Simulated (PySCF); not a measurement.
# C4H9NO (SMILES CC(C)C(N)=O) at 4 levels

Wanted: a comparison of 4 runs (HF/STO-3G, HF/3-21G, B3LYP/6-31G*, SCS-MP2/6-31G*) of C4H9NO. 

The results are computed with PySCF 2.14.0.

### Step 1. The structure to begin with

C4H9NO has 15 atoms, charge 0, and is taken as a singlet. As SMILES, `CC(C)C(N)=O`. The C2–C4 distance was set to 2.288 Å, away from the relaxed value. At this shape a bond of the SMILES string is far longer than usual.

Bond lengths: C1–C2 1.529 Å, C2–C3 1.528 Å, C4–N5 1.355 Å, C4–O6 1.209 Å, C1–H7 1.088 Å, C1–H8 1.088 Å, C1–H9 1.087 Å, C2–H10 1.095 Å, C3–H11 1.087 Å, C3–H12 1.088 Å, C3–H13 1.087 Å, N5–H14 1.007 Å, N5–H15 1.004 Å. Some angles: C1–C2–C3 110.8°, N5–C4–O6 121.9°, C1–C2–H10 109.5°, C3–C2–H10 109.5°, C2–C1–H7 110.7°, C2–C1–H8 110.4°, C2–C1–H9 109.5°, C2–C3–H11 110.4°, C2–C3–H12 110.7°, C2–C3–H13 109.5°. A long bond or contact: C2–C4 2.288 Å.

### Step 2. A single-point energy at HF/STO-3G (run 1)

Input file calc.py:

```python
from pyscf import gto

mol = gto.M(
    atom='''
C   -0.835422  -1.865758  -0.580307
C    0.214658  -0.777668  -0.804567
C   -0.029422  -0.050468  -2.126647
C    0.062840   0.739960   0.900790
N    1.184750   0.872160   1.648920
O   -0.936460   1.381950   1.129010
H   -0.638752  -2.405758   0.343593
H   -0.830772  -2.573758  -1.405917
H   -1.820102  -1.410828  -0.510557
H    1.212188  -1.228948  -0.814017
H   -0.033522  -0.757108  -2.953157
H    0.745098   0.692412  -2.306187
H   -0.990552   0.455822  -2.089947
H    1.182170   1.524060   2.415780
H    2.019390   0.344950   1.468440
''',
    basis='sto-3g',
    max_memory=1860,
    verbose=3,
)

mf = mol.RHF()
mf.conv_tol = 1e-10
mf.kernel()
if not mf.converged:
    mf = mf.newton().run(mf.mo_coeff, mf.mo_occ)

e_final = mf.e_tot
print('Final energy', e_final)
```

Started as:

```
OMP_NUM_THREADS=1 python calc.py
```

What it wrote:

```text
converged SCF energy = -282.291879070061
Final energy -282.29187907006053
```

Run time: 1.2 s. Hardware: 1 thread of Intel Xeon at 2.70GHz, shared host; peak memory 0.12 GiB.

### Step 3. The energy at HF/3-21G (run 2)

Input file job.py:

```python
from pyscf import gto

mol = gto.M(
    atom='''
C     -0.835422    -1.865758    -0.580307
C      0.214658    -0.777668    -0.804567
C     -0.029422    -0.050468    -2.126647
C      0.062840     0.739960     0.900790
N      1.184750     0.872160     1.648920
O     -0.936460     1.381950     1.129010
H     -0.638752    -2.405758     0.343593
H     -0.830772    -2.573758    -1.405917
H     -1.820102    -1.410828    -0.510557
H      1.212188    -1.228948    -0.814017
H     -0.033522    -0.757108    -2.953157
H      0.745098     0.692412    -2.306187
H     -0.990552     0.455822    -2.089947
H      1.182170     1.524060     2.415780
H      2.019390     0.344950     1.468440
''',
    verbose=3,
    max_memory=1860,
    basis='3-21g',
    charge=0,
)

hf = mol.RHF()
hf.conv_tol = 1e-10
hf.kernel()
if not hf.converged:
    hf = hf.newton().run(hf.mo_coeff, hf.mo_occ)

e_tot = hf.e_tot
print('E = %.10f Eh' % e_tot)
```

Started as:

```
OMP_NUM_THREADS=1 python job.py
```

What it wrote:

```text
converged SCF energy = -284.348678059945
E = -284.3486780599 Eh
```

It took 2 s on 1 thread of Intel Xeon at 2.70GHz, shared host; peak memory 0.14 GiB.

Run 3 isn't shown in full; the table further down has it.

### Step 4. The energy at SCS-MP2/6-31G(d) (spherical functions) (run 4)

Input file input.py:

```python
from pyscf import gto, mp

molecule = gto.M(
    atom='''
C     -1.578719    -3.525772    -1.096621
C      0.405645    -1.469580    -1.520411
C     -0.055600    -0.095371    -4.018780
C      0.118750     1.398322     1.702246
N      2.238853     1.648144     3.116007
O     -1.769653     2.611507     2.133520
H     -1.207066    -4.546224     0.649297
H     -1.569932    -4.863698    -2.656798
H     -3.439494    -2.666079    -0.964813
H      2.290703    -2.322375    -1.538269
H     -0.063347    -1.430727    -5.580658
H      1.408031     1.308469    -4.358062
H     -1.871872     0.861379    -3.949427
H      2.233978     2.880056     4.565163
H      3.816094     0.651861     2.774949
''',
    basis='6-31g*',
    verbose=3,
    max_memory=1860,
    unit='bohr',
    charge=0,
)

myscf = molecule.RHF()
myscf.conv_tol = 1e-10
myscf.kernel()
if not myscf.converged:
    myscf = myscf.newton().run(myscf.mo_coeff, myscf.mo_occ)

pt = mp.MP2(myscf, frozen=6).run()
etot = myscf.e_tot + 1.2 * pt.e_corr_os + pt.e_corr_ss / 3
print('Final energy', etot)
```

Started as:

```
OMP_NUM_THREADS=1 python input.py
```

What it wrote:

```text
converged SCF energy = -285.933945787217
E(RMP2) = -286.798911002541  E_corr = -0.864965215323776
E(SCS-RMP2) = -286.783545267894  E_corr = -0.849599480676793
Final energy -286.7835452678937
```

Run time: 6.6 s. Hardware: 1 thread of Intel Xeon at 2.70GHz, shared host; peak memory 0.29 GiB.

### Step 5. All runs side by side

| run | level | integration grid | frozen core orbitals | energy (Eh) | dipole moment (D) of the reference | HOMO energy (eV) | LUMO energy (eV) | wall time |
| --- | --- | --- | --- | --- | --- | --- | --- | --- |
| 1 | HF/STO-3G | – | – | -282.291879 | 2.70 | -6.07 | 6.18 | 1.2 s |
| 2 | HF/3-21G | – | – | -284.348678 | 3.89 | -8.64 | 3.75 | 2 s |
| 3 | B3LYP/6-31G* (spherical functions) | 5 | – | -287.752371 | 3.34 | -5.84 | -0.38 | 51 s |
| 4 | SCS-MP2/6-31G* (spherical functions) | – | 6 | -286.783545 | 3.99 | -8.84 | 3.64 | 6.6 s |

### Step 6. Results

| quantity | value |
| --- | --- |
| run 4: total energy | -286.78355 Eh |
| run 4: dipole moment (Hartree–Fock density) | 3.99 D |
| run 4: HOMO energy (Hartree–Fock orbitals) | -8.84 eV |
| run 4: LUMO energy (Hartree–Fock orbitals) | 3.64 eV |
| run 4: HOMO–LUMO gap (Hartree–Fock orbitals) | 12.48 eV |
| run 4: correlation energy (6 core orbitals frozen) | -849.6 mEh |

**Reading.** Over runs 1, 2, 3 the dipole moment (its size) runs from 2.70 D (HF/STO-3G) to 3.89 D (HF/3-21G). Over runs 1, 2, 3 the HOMO–LUMO gap runs from 5.46 eV (B3LYP/6-31G*) to 12.39 eV (HF/3-21G). The two ends differ in method and basis. In run 1 the basis is minimal, so the values are rough. All runs together took 61 s, the longest 51 s.
